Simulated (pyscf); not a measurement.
Optimised with ωB97X-D3(BJ)/def2-SVP in PySCF.

Q: F–Ge•(F)–F + NH₃ -> HF + H₂N–Ge•(F)–F
Surface: doublet. Broken: F–Ge, H–N. Formed: F–H, Ge–N. Give ΔE‡ and ΔE from ωB97M-D3(BJ)/def2-TZVP, relative to the separated reactants.

A: ΔE‡ = 8.4 kcal/mol, ΔE = +9.1 kcal/mol. Zero-point energy shifts the barrier by -0.2 kcal/mol. It is a four-centre exchange, with an imaginary mode of 679i cm⁻¹. On the reactant side the descent ends in an adduct with a Ge–N contact, 16.3 kcal/mol under the separated species and 23.8 kcal/mol under the saddle at ωB97X-D3(BJ)/def2-TZVP. On the product side the descent ends in a complex, 5.6 kcal/mol under the separated species and 4.8 kcal/mol under the saddle at ωB97X-D3(BJ)/def2-TZVP. At ωB97M-D3(BJ) the saddle lies under the separated products, which points to a path from their complex (located at ωB97X-D3(BJ) alone), and parting the products costs more than the saddle. What is counted as formed (Ge–N) is already present as a longer contact in the reactant adduct; forming that adduct is a step of its own. This is the saddle that the search found; another between the same sides may lie lower. Elements up to Kr have no core potential and no relativistic terms here.
